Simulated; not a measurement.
## Molecular dynamics of BFH$_{3}$N

The input (input.yaml):

```yaml
crystal:
  periodic: [false, false, false]
  atoms:
    - { symbol: B, position_ang: [0.06675, 0.015671, -0.043813] }
    - { symbol: F, position_ang: [-0.021391, -0.651191, 1.120314] }
    - { symbol: "N", position_ang: [1.273663, 0.010668, -0.730858] }
    - { symbol: H, position_ang: [2.101258, -0.482299, -0.383073] }
    - { symbol: H, position_ang: [1.40159, 0.498444, -1.618423] }
    - { symbol: H, position_ang: [-0.907469, 0.608707, -0.474147] }
basis:
  gaussian: { orbitals: cc-pVDZ }
hamiltonian:
  xc: lda
md:
  timestep: 0.5
  n_steps: 500
  ensemble: nvt_langevin
  temperature: 300.0
  initial_velocities: maxwell_boltzmann
  seed: 342077
  friction: 0.005
```

Launched with:

```bash
$ dft run input.yaml --threads 1 --pin off --max-ram 2048MiB --backend cpu --events-out ev --progress --plain --runs-dir out
```

It starts from a relaxed structure.

Output, in part (step lines, the closing report, with atoms numbered from 0):

```
md step     0: t =     0.00 fs  T =   250.0 K  F+E_penalty+E_count = -4896.94665128 eV  E_kin = 0.193890 eV  (24 SCF iters)
md step     1: t =     0.50 fs  T =   245.8 K  F+E_penalty+E_count = -4896.94068013 eV  E_kin = 0.190648 eV  (26 SCF iters)
md step     2: t =     1.00 fs  T =   216.9 K  F+E_penalty+E_count = -4896.92419396 eV  E_kin = 0.168197 eV  (28 SCF iters)
md step     3: t =     1.50 fs  T =   195.9 K  F+E_penalty+E_count = -4896.90280200 eV  E_kin = 0.151908 eV  (27 SCF iters)
md step     4: t =     2.00 fs  T =   183.0 K  F+E_penalty+E_count = -4896.88420221 eV  E_kin = 0.141919 eV  (28 SCF iters)
md step     5: t =     2.50 fs  T =   171.0 K  F+E_penalty+E_count = -4896.87413892 eV  E_kin = 0.132629 eV  (27 SCF iters)
md step     6: t =     3.00 fs  T =   166.8 K  F+E_penalty+E_count = -4896.87415478 eV  E_kin = 0.129387 eV  (28 SCF iters)
md step     7: t =     3.50 fs  T =   177.8 K  F+E_penalty+E_count = -4896.88029051 eV  E_kin = 0.137928 eV  (28 SCF iters)
[... lines left out ...]
md step   497: t =   248.50 fs  T =   231.0 K  F+E_penalty+E_count = -4896.88194267 eV  E_kin = 0.179169 eV  (28 SCF iters)
md step   498: t =   249.00 fs  T =   222.5 K  F+E_penalty+E_count = -4896.87544561 eV  E_kin = 0.172596 eV  (26 SCF iters)
md step   499: t =   249.50 fs  T =   217.4 K  F+E_penalty+E_count = -4896.87238205 eV  E_kin = 0.168642 eV  (28 SCF iters)
md step   500: t =   250.00 fs  T =   220.3 K  F+E_penalty+E_count = -4896.87449385 eV  E_kin = 0.170882 eV  (25 SCF iters)
Total energy: -4896.87452061 eV, -179.9568194115 hartree
Atom 0 at    -0.198460     0.569400     0.039820 Å, force    -0.005293    -0.515594    -0.104921 eV/Å
Atom 1 at    -0.076322    -0.001828     1.266109 Å, force     0.037387    -0.057312    -0.705972 eV/Å
Atom 2 at    -0.284101    -0.215693    -1.131589 Å, force     0.317931     0.583341     2.396096 eV/Å
Atom 3 at    -0.192437    -1.218883    -1.094905 Å, force    -0.057879    -0.712379    -0.062086 eV/Å
Atom 4 at    -0.501056     0.181770    -2.012492 Å, force    -0.182058     0.550230    -1.334633 eV/Å
Atom 5 at    -0.215472     1.781519     0.016903 Å, force    -0.110088     0.151713    -0.188483 eV/Å
Dipole moment:    -0.056140    -0.188840    -0.503428 e Å
```

The steps, from the saved trajectory:

```tsv
time (fs)	T (K)	potential energy less start (eV)
0.0	250	0.000
8.0	93	0.126
16.0	120	0.144
24.0	247	0.075
32.0	217	0.129
40.0	196	0.141
48.0	283	0.084
56.0	175	0.146
64.0	256	0.161
72.0	344	0.098
80.0	283	0.169
88.0	268	0.147
96.0	367	0.082
104.0	254	0.144
112.0	305	0.113
120.0	368	0.082
128.0	340	0.113
136.0	315	0.108
144.0	381	0.044
152.0	292	0.106
160.0	182	0.165
168.0	282	0.102
176.0	282	0.109
184.0	182	0.139
192.0	231	0.060
200.0	212	0.072
208.0	160	0.112
216.0	166	0.108
224.0	198	0.087
232.0	203	0.087
240.0	207	0.077
248.0	247	0.060
```

The run went to its last step. The mean temperature of the second half is 20 % below the set value. A run of 0.25 ps of so small a system gives no equilibrium averages.

The same pairs are bonded in the first frame and the last. Pairs count as bonded within 1.25 times the sum of covalent radii (0.12 Å more for H–H).

Last frame:

```xyz
6
Properties=species:S:1:pos:R:3
B -0.199 0.569 0.040
F -0.076 -0.002 1.266
N -0.284 -0.216 -1.132
H -0.192 -1.219 -1.095
H -0.501 0.182 -2.013
H -0.215 1.782 0.017
```

Time of the run: 5.4 min on 1 thread of Arm Neoverse V1, with other jobs on the host, peak memory 0.091 GiB.
